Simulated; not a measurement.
in.yaml

```yaml
crystal:
  periodic: [false, false, false]
  atoms:
    - {symbol: N, position_ang: [0.000000, 0.000000, 0.000000]}
    - {symbol: S, position_ang: [0.000000, 0.000000, 1.434000]}
basis:
  gaussian: {orbitals: 6-31G, fitting: {mean_field: def2-universal-jkfit}}
total_charge: 1
magnetization: {spin_polarized: false, initial_magnetization: 2}
correlation: {method: ccsdt_q_b, electrons: valence}
output: {forces: true}
```

```sh
$ dft run in.yaml --threads 1 --pin off --events-out ev --progress --plain --max-ram 2393MiB
```

Log:

```
205 factors; integrals over basis functions are off by at most 1.2e-3 eV
mean field evaluation 1: about -12277.5489 eV, gradient 2.9e1 eV
mean field evaluation 2: about -12275.3613 eV, gradient 4.2e1 eV
mean field evaluation 4: about -12281.1774 eV, gradient 3.1e0 eV
mean field evaluation 8: about -12281.2911 eV, gradient 3.2e-1 eV
mean field evaluation 16: about -12281.2499 eV, gradient 1.0e0 eV
mean field evaluation 32: about -12263.7537 eV, gradient 2.4e1 eV
mean field evaluation 64: about -12280.4985 eV, gradient 3.8e-2 eV
mean field evaluation 96: about -12281.4595 eV, gradient 1.2e0 eV
mean field evaluation 128: about -12281.2799 eV, gradient 5.2e-1 eV
mean field evaluation 160: about -12281.4704 eV, gradient 2.9e-4 eV
...
cycle  12  -4.82087008 eV  change   -4.9e-5 eV  update   7.2e-5
cycle  13  -4.82089386 eV  change   -2.4e-5 eV  update   3.5e-5
cycle  14  -4.82092477 eV  change   -3.1e-5 eV  update   1.7e-5
cycle  15  -4.82091784 eV  change    6.9e-6 eV  update   9.7e-6
cycle  16  -4.82090833 eV  change    9.5e-6 eV  update   6.1e-6
cycle  17  -4.82090540 eV  change    2.9e-6 eV  update   3.0e-6
cycle  18  -4.82090532 eV  change    7.5e-8 eV  update   1.5e-6
cycle  19  -4.82090533 eV  change  -8.6e-10 eV  update   7.6e-7
cycle  20  -4.82090524 eV  change    8.4e-8 eV  update   4.0e-7
cycle  21  -4.82090482 eV  change    4.2e-7 eV  update   2.2e-7
perturbative correction -0.04330484 eV, -0.0015914235 hartree
the calculation of the forces begins
Total energy: -12286.15727495 eV, -451.5079519979 hartree
Atom 0 at     0.000000     0.000000     0.000000 Å, force     0.000000     0.000000   -11.704245 eV/Å
Atom 1 at     0.000000     0.000000     1.434000 Å, force    -0.000000    -0.000000    11.704245 eV/Å
Dipole moment:    -0.000000    -0.000000     0.043416 e Å
```

Forces (eV/Å):
```
N     0.000   0.000 -11.704
S     0.000   0.000  11.704
```

Ran on 1 thread of Arm Neoverse V1, shared host: 13 s wall, 0.19 GiB peak host memory.
